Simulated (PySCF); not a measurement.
H6Si2, charge +1, doublet, geometry from GFN2-xTB (a state made from the parent by changing its charge; the spin is typed, not shown lowest). Base run: CAMB3LYP/STO-3G run with PySCF.

Geometry (Å):
```xyz
8

Si     0.0189    -0.0075     1.3426
Si    -0.0189     0.0075    -1.3426
H      0.0424     1.4234     1.6137
H     -1.2276    -0.7083     1.6196
H      1.2532    -0.7422     1.5844
H     -0.0113    -1.4235    -1.6141
H     -1.2688     0.7154    -1.5844
H      1.2122     0.7352    -1.6193
```
Charge +1, spin multiplicity 2.
Orbitals are unrestricted.
All else is at PySCF's defaults.
Base energy -575.51870 Eh.

Each row names what was changed in the base input (with any setting that the change needs).

```tsv
change	ΔE vs base (kcal/mol)	<S^2>	SCF cycles
base	0.000	0.751	7
charge = 2; multiplicity = 3	405.4	2.006	16
charge = 2; multiplicity = 1	343.7	0.000	6
charge = 1; multiplicity = 6	515.3	8.763	13
charge = 2; multiplicity = 3; reference = restricted open-shell	406.3	2.000	11
charge = 1; multiplicity = 6; reference = restricted open-shell	517.5	8.750	12
charge = 0; multiplicity = 1	-153.1	0.000	6
reference = restricted open-shell	0.127	0.750	6
charge = 1; multiplicity = 4	223.0	3.754	17
charge = 3; multiplicity = 2	907.3	0.758	18
```

Open shells are given as the SCF converged; they aren't shown to be the lowest states, and a large step between rows can be another state.

All states are at the same geometry, so the differences are vertical. Another spin state of an ion may lie lower. Anions depend strongly on diffuse functions, and one that lies above the neutral species isn't bound at this level. A row whose <S^2> is well above S(S+1) is a mixture of spin states.
